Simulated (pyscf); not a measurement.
Elementary routes open to `[NH2][AlH2]` + `[CH2]=[CH2]` in the gas phase (singlet surface):
A. `[NH2][CH2][CH2][AlH2]` (C–N, Al–C formed; Al–N stays as a dative bond, which closes a four-membered ring)
B. `[CH2]=[CH][AlH][NH2]` + `[H][H]` (Al–H, C–H broken; Al–C, H–H formed)
C. `[CH3][CH2][AlH][NH2]` (Al–H broken; Al–C, C–H formed)

Structures and frequencies: ωB97X-D3(BJ)/def2-SVP in PySCF.

Question: Rank the routes by free-energy barrier at 298 K, lowest first, for ωB97M-D3(BJ)/def2-TZVP energies (ideal gas, 1 atm, RRHO with modes under 100 cm⁻¹ raised to 100, one conformer, R ln 2 for chiral ones without a mode under 150 cm⁻¹).

Answer: C (21.0 kcal/mol), A (23.2 kcal/mol), B (42.8 kcal/mol)

Route C is the fastest of these, ahead of the next by 2.2 kcal/mol. The most stable products are those of C (ΔG = -17.8 kcal/mol), so kinetics and thermodynamics agree. At 1200 K C is still the fastest. A: On the reactant side the descent ends in a bound adduct (not fully relaxed), 8.9 kcal/mol under the separated species and 17.2 kcal/mol under the saddle at ωB97X-D3(BJ)/def2-TZVP. B: On the reactant side the descent ends in a bound adduct (not fully relaxed), 9.0 kcal/mol under the separated species and 42.1 kcal/mol under the saddle at ωB97X-D3(BJ)/def2-TZVP. C: On the reactant side the descent ends in a bound adduct, 9.1 kcal/mol under the separated species and 16.3 kcal/mol under the saddle at ωB97X-D3(BJ)/def2-TZVP. Only these routes are compared; each barrier is that of the saddle found, and lower ones may exist.
